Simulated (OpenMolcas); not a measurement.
# A workflow on triplet AlHClF, part 2 of 2

OpenMolcas 26.06.

## (5) The energy at SC-NEVPT2(2,2)/STO-3G (run 4)

The input, geom.xyz:

```xyz
4

F      0.511540    -0.961280     1.247950
Al     0.062570     0.041320     0.018420
Cl    -1.614690    -0.246020    -1.063620
H      1.040570     1.165980    -0.202740
```

The input, step4.inp:

```
* AlClFH NEVPT2

&GATEWAY
  BasLib = $CurrDir
  Coord = geom.xyz
  Basis = STO-3G
  Group = NoSym

&SEWARD

&RASSCF
  FileOrb = $CurrDir/step2.RasOrb
  Spin = 3
  Nactel = 2 0 0
  Inactive = 19
  Ras2 = 2
  OrbListing = Nothing

&CASPT2
  SC-NEVPT2
  Frozen = 11
```

The basis set STO-3G is read from a file made from the Basis Set Exchange's data (not shown).

Command:

```sh
$ export MOLCAS_MEM=1860
$ pymolcas step4.inp > step4.log
```

Output:

```text
--- Start Module: gateway ---

                                              &GATEWAY

                       available to each process: 1.9 GB of memory, 1 thread

 Basis Set     1 Label: F.STO-3G
 Basis set is read from library:.
 basistype.tbl is not found

 Basis Set     2 Label: AL.STO-3G
 Basis set is read from library:.
 basistype.tbl is not found

 Basis Set     3 Label: CL.STO-3G
 Basis set is read from library:.
 basistype.tbl is not found

 Basis Set     4 Label: H.STO-3G
 Basis set is read from library:.
 basistype.tbl is not found

++    Symmetry information:
      ---------------------

                    Character Table for C1

                             E
                    a        1  x, y, xy, Rz, z, xz, Ry, yz, Rx, I
--

++    Basis set information:
      ----------------------

      Basis set label: F.STO-3G.........

      Electronic valence basis set:
      ------------------
      Associated Effective Charge   9.000000 au
      Associated Actual Charge      9.000000 au
      Nuclear Model: Point charge

      Shell  nPrim  nBasis  Cartesian Spherical Contaminant
         s       6       2        X
         p       3       1        X

      Basis set label: AL.STO-3G.........

      Electronic valence basis set:
      ------------------
      Associated Effective Charge  13.000000 au
      Associated Actual Charge     13.000000 au
      Nuclear Model: Point charge

      Shell  nPrim  nBasis  Cartesian Spherical Contaminant
         s       9       3        X
         p       6       2        X

      Basis set label: CL.STO-3G.........

      Electronic valence basis set:
      ------------------
      Associated Effective Charge  17.000000 au
      Associated Actual Charge     17.000000 au
      Nuclear Model: Point charge

      Shell  nPrim  nBasis  Cartesian Spherical Contaminant
         s       9       3        X
         p       6       2        X

      Basis set label: H.STO-3G.........

      Electronic valence basis set:
      ------------------
      Associated Effective Charge   1.000000 au
      Associated Actual Charge      1.000000 au
      Nuclear Model: Point charge

      Shell  nPrim  nBasis  Cartesian Spherical Contaminant
         s       3       1        X
--

++    Molecular structure info:
      -------------------------

                    ************************************************
                    **** Cartesian Coordinates / bohr, angstrom ****
                    ************************************************

     Center  Label                x              y              z                     x              y              z
        1      F1               0.966671      -1.816556       2.358284              0.511540      -0.961280       1.247950
        2      AL2              0.118240       0.078083       0.034809              0.062570       0.041320       0.018420
        3      CL3             -3.051322      -0.464910      -2.009951             -1.614690      -0.246020      -1.063620
        4      H4               1.966392       2.203383      -0.383123              1.040570       1.165980      -0.202740

                    ***************************************
                    *    InterNuclear Distances / bohr    *
                    ***************************************

               1 F1            2 AL2           3 CL3           4 H4
    1 F1       0.000000
    2 AL2      3.115771        0.000000
    3 CL3      6.087091        3.810775        0.000000
    4 H4       4.967360        2.847320        5.911329        0.000000

                    *******************************************
                    *    InterNuclear Distances / angstrom    *
                    *******************************************

               1 F1            2 AL2           3 CL3           4 H4
    1 F1       0.000000
    2 AL2      1.648795        0.000000
    3 CL3      3.221150        2.016575        0.000000
    4 H4       2.628614        1.506737        3.128141        0.000000
--

            Nuclear Potential Energy            129.93286835 au

--- Stop Module: gateway /rc=_RC_ALL_IS_WELL_ ---

--- Start Module: seward ---

                                              &SEWARD

                       available to each process: 1.9 GB of memory, 1 thread

               SEWARD will generate:
                  Multipole Moment integrals up to order  2
                  Kinetic Energy integrals
                  Nuclear Attraction integrals (point charge)
                  One-Electron Hamiltonian integrals
                  Velocity integrals
                  Orbital angular momentum around ( -1.0147  -0.5667  -0.3042 )
                  Velocity quadrupole around ( -1.0147  -0.5667  -0.3042 )
                  Two-Electron Repulsion integrals

                   Integrals are discarded if absolute value <: 1.00E-14
                   Integral cutoff threshold is set to       <: 1.00E-16

            Nuclear Potential Energy            129.93286835 au

      Basis set specifications :
      Symmetry species         a
      Basis functions           24

--- Stop Module: seward /rc=_RC_ALL_IS_WELL_ ---
--- Module seward spent 1 second ---

--- Start Module: rasscf ---

                                              &RASSCF

                       available to each process: 1.9 GB of memory, 1 thread

      Header of the ONEINT file:
      --------------------------

      OrdInt status: non-squared

      Cartesian coordinates in angstrom:
      -----------------------------------------------------
      No.  Label        X            Y            Z
      -----------------------------------------------------
       1   F1         0.51154000  -0.96128000   1.24795000
       2   AL2        0.06257000   0.04132000   0.01842000
       3   CL3       -1.61469000  -0.24602000  -1.06362000
       4   H4         1.04057000   1.16598000  -0.20274000
      -----------------------------------------------------
      Nuclear repulsion energy =  129.93286835

++    Wave function specifications:
      -----------------------------

      Number of closed shell electrons          38
      Number of electrons in active shells       2
      Max number of holes in RAS1 space          0
      Max nr of electrons in RAS3 space          0
      Number of inactive orbitals               19
      Number of active orbitals                  2
      Number of secondary orbitals               3
      Spin quantum number                      1.0
      State symmetry                             1
--

++    Orbital specifications:
      -----------------------

      Symmetry species                           1
                                                 a
      Frozen orbitals                            0
      Inactive orbitals                         19
      Active orbitals                            2
      RAS1 orbitals                              0
      RAS2 orbitals                              2
      RAS3 orbitals                              0
      Secondary orbitals                         3
      Deleted orbitals                           0
      Number of basis functions                 24
--

++    CI expansion specifications:
      ----------------------------

      Number of CSFs                             1
      Number of determinants                     1
      Number of root(s) required                 1
      Root chosen for geometry opt.              1
      CI root used                               1

      highest root included in the CI            1
      max. size of the explicit Hamiltonian      1
--

++    Optimization specifications:
      ----------------------------

      RASSCF algorithm: Conventional
      Maximum number of macro iterations       200
      Maximum number of SX iterations          100
      Threshold for RASSCF energy            1.000E-08
      Threshold for max MO rotation          1.000E-01
      Threshold for max BLB element          1.000E-04
      Level shift parameter                  5.000E-01
      Make Quasi-Newton update
--

      The MO-coefficients are taken from the file:
      step2.RasOrb
      Title: RASSCF average (pseudo-natural) orbitals

      Total molecular charge    0.00

      ************************************************************************************************************************
      *                                            Wave function control section                                             *
      ************************************************************************************************************************

                                         RASSCF iterations: Energy and convergence statistics
                                         ----------------------------------------------------

          iter iter root      energy       change     param      element    value   shift minimum  type update hh:mm:ss
 Nr of preliminary CI iterations:   1
        1   1    4    1  -792.04907799    0.00E+00   3.17E-06   16  22 1  2.91E-06   0.40   0.00    SX    NO    0:00:00
        2   1    3    1  -792.04907799   -3.35E-11   2.08E-06   21  23 1 -1.78E-06   0.40   0.00    SX    NO    0:00:00
        3   1    3    1  -792.04907799   -1.31E-11   1.41E-06   21  23 1 -1.20E-06   0.40   0.00    SX    NO    0:00:00
        4   1    3    1  -792.04907799   -4.32E-12   9.57E-07   21  23 1 -8.05E-07   0.40   0.00    SX    NO    0:00:00
      Convergence after  4 iterations
        5   1    3    1  -792.04907799   -2.96E-12   9.57E-07   21  23 1 -5.44E-07   0.40   0.00    SX    NO    0:00:00

      ************************************************************************************************************************
                                                      Wave function printout:
                       occupation of active orbitals, and spin coupling of open shells (u,d: Spin up or down)
      ************************************************************************************************************************

      Note: transformation to natural orbitals
      has been made, which may change the order of the CSFs.

      printout of CI-coefficients larger than  0.05 for root  1
      energy=    -792.049078
      conf/sym  11     Coeff  Weight
             1  uu   1.00000 1.00000

      Natural orbitals and occupation numbers for root  1
      sym 1:   1.000000   1.000000

      ************************************************************************************************************************
      *                                                    Final results                                                     *
      ************************************************************************************************************************

++    Final optimization conditions:
      ------------------------------

      Average CI energy                            -792.04907799
      RASSCF energy for state  1                   -792.04907799
      Super-CI energy                                -0.00000000
      RASSCF energy change                           -0.00000000
      Max change in MO coefficients              -8.591E-07
      Max non-diagonal density matrix element     9.568E-07
      Maximum BLB matrix element                 -5.436E-07
      (orbital pair  21,  23 in symmetry   1)
      Norm of electronic gradient            8.596E-07
--

      Final state energy(ies):
      ------------------------

::    RASSCF root number  1 Total energy:   -792.04907799
      Von Neumann Entropy (Root   1) =  1.00000

      Mulliken population analysis for root number:  1
      -----------------------------------------------

++    Molecular charges:
      ------------------

      Mulliken charges per centre
      ---------------------------

                F1      AL2     CL3     H4
      Total    8.8371 12.4252 17.5152  1.2225

      N-E      0.1629  0.5748 -0.5152 -0.2225

      Total electronic charge=   40.000000

      Total            charge=   -0.000000
--

      Expectation values of various properties for root number:  1
      -----------------------------------------------------------

++    Molecular properties:
      ---------------------

      Charge (e):
                      =   -0.0000
      Dipole Moment (debye):
      Origin of the operator (angstrom)=   -0.5370   -0.2999   -0.1610
                   X=  3.5097E+00               Y= -2.5631E+00               Z=  3.9568E+00           Total=  5.8774E+00
      Quadrupole Moment (debye*angstrom):
      Origin of the operator (angstrom)=   -0.5370   -0.2999   -0.1610
                  XX= -2.8110E+01              XY= -2.6006E+00              XZ= -4.2389E-01              YY= -2.6448E+01
                  YZ= -1.3305E+00              ZZ= -2.5024E+01
      In traceless form (debye*angstrom)
                  XX= -2.3739E+00              XY= -3.9009E+00              XZ= -6.3584E-01              YY=  1.1898E-01
                  YZ= -1.9957E+00              ZZ=  2.2549E+00
--

      Mulliken spin population analysis for root number:  1
      ---------------------------------------------------

++    Molecular charges:
      ------------------

      Mulliken spin population per centre
      ---------------------------

                F1      AL2     CL3     H4
      Total    0.9843  0.9662  0.0298  0.0197

      Total electronic spin=    2.000000
--

      Average orbitals are written to the RASORB file
      Natural orbitals for root   1 are written to the RASORB.1 file
      Spin density orbitals for root   1 are written to the SPDORB.1 file

--- Stop Module: rasscf /rc=_RC_ALL_IS_WELL_ ---

--- Start Module: caspt2 ---

                                              &CASPT2

                       available to each process: 1.9 GB of memory, 1 thread

 ###############################################################################
 ###    WARNING: User changed nr of frozen orbitals.                         ###
 ###############################################################################

++    Wave function specifications:
      -----------------------------

      Number of closed shell electrons          16
      Number of electrons in active shells       2
      Max number of holes in RAS1 space          0
      Max number of electrons in RAS3 space      0
      Number of inactive orbitals                8
      Number of active orbitals                  2
      Number of secondary orbitals               3
      Spin quantum number                      1.0
      State symmetry                             1
      Number of CSFs                             1
      Number of CASSCF root(s) available         1
      NEVPT2 state passed to geometry opt.       1
      A file JOBMIX will be created
      This is a high spin open shell RHF reference function
--

++    Orbital specifications:
      -----------------------

      Symmetry species                           1
                                                 a
      Frozen orbitals                           11
      Inactive orbitals                          8
      Active orbitals                            2
      Secondary orbitals                         3
      Deleted orbitals                           0
      Number of basis functions                 24
--

++    NEVPT2 specifications:
      ----------------------

      Type of calculation                        SS-NEVPT2
      Internal contraction for energies          partially and strongly contracted
                                                 (PC-NEVPT2 and SC-NEVPT2)
      Denominator threshold for SC-NEVPT2        1.00E-09
      Fock operator                              state-specific
      0th-order Hamiltonian                      DYALL
      IPEA shift                                 0.00
      Real shift                                 0.00
      Imaginary shift                            0.00
      The input orbitals will be transformed to quasi-canonical
--

--------------------------------------------------------------------------------
 Estimated memory requirements:
  POLY3 :                   250042
  RHS:                      250773
  SIGMA :                   250864
  PRPCTL:                        0
 Available workspace:    232491935

++ NEVPT2 computation for group   1

********************************************************************************
 Multi-State initialization phase begins for group   1
--------------------------------------------------------------------------------
********************************************************************************
 Compute H0 matrices for state    1
--------------------------------------------------------------------------------
--------------------------------------------------------------------------------
 H0 matrices have been computed.

********************************************************************************
  NEVPT2 EQUATION SOLUTION
--------------------------------------------------------------------------------
 ###############################################################################
 ###    Location: AixRd                                                      ###
 ###    File: LUCIEX                                                         ###
 ###    Premature abort while reading buffer from disk                       ###
 ###    End of file reached                                                  ###
 ###############################################################################

--- Stop Module: caspt2 /rc=-6 ---

.########################.
.# Non-zero return code #.
.########################.

    Timing: Wall=2.34 User=1.79 System=0.48
```

Wall time 2.6 s (1 thread of Intel Xeon Platinum 8259CL at 2.50GHz (Skylake/Cascade Lake), shared host); peak memory 0.37 GiB.

The program stopped with an error.

## (6) The energy at MRCI(2,2)/STO-3G (run 5)

geom.xyz is that of step 5.

The input, step5.input:

```
* AlClFH MRCI
>>> EXPORT MOLCAS_PRINT=2

&GATEWAY
 BasLib
 $CurrDir
 Coord
 geom.xyz
 Basis
 STO-3G
 Group
 NoSym

&SEWARD

&RASSCF
 FileOrb
 $CurrDir/step2.RasOrb
 Spin
 3
 Nactel
 2 0 0
 Inactive
 19
 Ras2
 2
 OrbListing
 Nothing

&MOTRA
 LumOrb
 Frozen
 11

&GUGA
 Electrons
 18
 Spin
 3
 Inactive
 8
 Active
 2
 CIAll
 1

&MRCI
 SDCI
```

The basis set STO-3G is read from a file made from the Basis Set Exchange's data (not shown).

Command:

```sh
$ export MOLCAS_MEM=1860
$ pymolcas step5.input > step5.log
```

Output, cut to the lines that bear on the results:

```text
--- Start Module: gateway ---
[...]
--- Stop Module: gateway /rc=_RC_ALL_IS_WELL_ ---
[...]
      Basis functions           24
[...]
      Number of active orbitals                  2
[...]
      Spin quantum number                      1.0
[...]
      Active orbitals                            2
[...]
      Number of CSFs                             1
[...]
      Number of root(s) required                 1
[...]
      Convergence after  4 iterations
[...]
      printout of CI-coefficients larger than  0.05 for root  1
      energy=    -792.049078
      conf/sym  11     Coeff  Weight
             1  uu   1.00000 1.00000
      Natural orbitals and occupation numbers for root  1
      sym 1:   1.000000   1.000000
      ************************************************************************************************************************
      *                                                    Final results                                                     *
[...]
::    RASSCF root number  1 Total energy:   -792.04907799
[...]
      Dipole Moment (debye):
      Origin of the operator (angstrom)=   -0.5370   -0.2999   -0.1610
                   X=  3.5097E+00               Y= -2.5631E+00               Z=  3.9568E+00           Total=  5.8774E+00
      Quadrupole Moment (debye*angstrom):
[...]
      *** WARNING: Default frozen orbitals is overwritten by user input.
      *** Default values:   8
[...]
--- Start Module: guga ---
[...]
--- Stop Module: guga /rc=_RC_ALL_IS_WELL_ ---
--- Start Module: mrci ---
[...]
       (But an ACPF correction will be computed)
       USE THE DEFAULT ACPF G-VALUE GFAC=  0.11111111111111110
[...]
                      CI ENERGY:  -792.09275827
[...]
                ACPF CORRECTION:    -0.00294919
[...]
      Total electronic charge=   40.000000
      Total            charge=   -0.000000
[...]
     ACPF CORRECTION:     -0.00294919
[...]
  CI State   1     Total energy:   -792.09275827     QDav:     -0.00334608     QACPF:     -0.00294919
[...]
--- Stop Module: mrci /rc=_RC_ALL_IS_WELL_ ---
[...]
```

Wall time 2.7 s (1 thread of Intel Xeon Platinum 8259CL at 2.50GHz (Skylake/Cascade Lake), shared host); peak memory 0.37 GiB.

## (7) What came out

The summary covers parts 1 to 2.

```
                                                 quantity                value
                          run 1, UHF/STO-3G: total energy        -792.05206 Eh
                         run 1, UHF/STO-3G: dipole moment               5.88 D
    run 1, UHF/STO-3G: HOMO energy (highest over α and β)             -0.78 eV
     run 1, UHF/STO-3G: LUMO energy (lowest over α and β)              2.08 eV
                                  run 1, UHF/STO-3G: ⟨S²⟩                2.019
                  run 2, CASSCF(2,2)/STO-3G: total energy        -792.04908 Eh
run 2, CASSCF(2,2)/STO-3G: dipole moment (CASSCF density)               5.88 D
                  run 3, CASPT2(2,2)/STO-3G: total energy        -792.07685 Eh
run 3, CASPT2(2,2)/STO-3G: dipole moment (CASSCF density)               5.88 D
                    run 5, MRCI(2,2)/STO-3G: total energy        -792.09276 Eh
  run 5, MRCI(2,2)/STO-3G: dipole moment (CASSCF density)               5.88 D
                             run 4, SC-NEVPT2(2,2)/STO-3G  no result (crashed)
```

What this shows: Mulliken charges (run 1, UHF/STO-3G) run from -0.51 on Cl3 to +0.57 on Al2; they depend strongly on the basis. Mulliken charges (run 5, MRCI(2,2)/STO-3G) of the CASSCF density run from -0.52 on Cl3 to +0.57 on Al2. 1 of the 5 runs did not end normally.
